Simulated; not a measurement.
Input file for the program: U-wB97X-V/cc-pVTZ on C3H6 (SMILES C=CC), a point of a bond scan (R = 1.203 Å).

Input:
```yaml
crystal:
  periodic: [false, false, false]
  atoms:
    - {symbol: C, position_ang: [1.24573912, 0.07050533, -0.34899722]}
    - {symbol: C, position_ang: [0.18042594, -0.14572451, 0.41167874]}
    - {symbol: C, position_ang: [-1.23906638, 0.05241166, -0.01610305]}
    - {symbol: H, position_ang: [1.15026196, 0.41909480, -1.37155514]}
    - {symbol: H, position_ang: [2.25010918, -0.09216646, 0.02031564]}
    - {symbol: H, position_ang: [0.32690939, -0.49504454, 1.43066972]}
    - {symbol: H, position_ang: [-1.79366823, 0.85482322, 0.68853901]}
    - {symbol: H, position_ang: [-1.30037968, 0.40264128, -1.04736228]}
    - {symbol: H, position_ang: [-1.80624305, -0.87955666, 0.06398058]}
basis:
  gaussian:
    orbitals: cc-pVTZ
hamiltonian:
  xc: {name: wB97X-V}
magnetization: {spin_polarized: true, initial_magnetization: 0}
```

The log:

```
WARN dft: RAYON_NUM_THREADS=2 ignored (pool sized by the plan → 2); use --threads N
Functional definition: wB97X-V
integrals: 0.08 GiB planned
852 factors; their error is unknown
integrals: 0.12 GiB planned
243 factors; integrals over basis functions are off by at most 1.1e-5 eV
mean field: 1.06 GiB planned
mean field evaluation 1: about -3205.2831 eV, gradient 2.5e1 eV
mean field evaluation 2: about -3207.0449 eV, gradient 1.7e1 eV
mean field evaluation 4: about -3208.3005 eV, gradient 5.7e-1 eV
mean field evaluation 8: about -3208.2978 eV, gradient 1.9e-1 eV
mean field evaluation 16: about -3208.2979 eV, gradient 2.3e-5 eV
mean field -3208.29791433 eV, -117.9027736891 hartree, gradient 2.3e-5 eV, S^2 0.000000; 0 other end points of the search recorded, 0 dependent functions left out
reference -3208.29791263 eV, -117.9027736268 hartree; 12, 12 occupied and 162, 162 virtual orbitals, 852 factors
Total energy: -3208.29791263 eV, -117.9027736268 hartree
```

Self-consistency was reached.

Cost: very roughly 8 core-seconds.
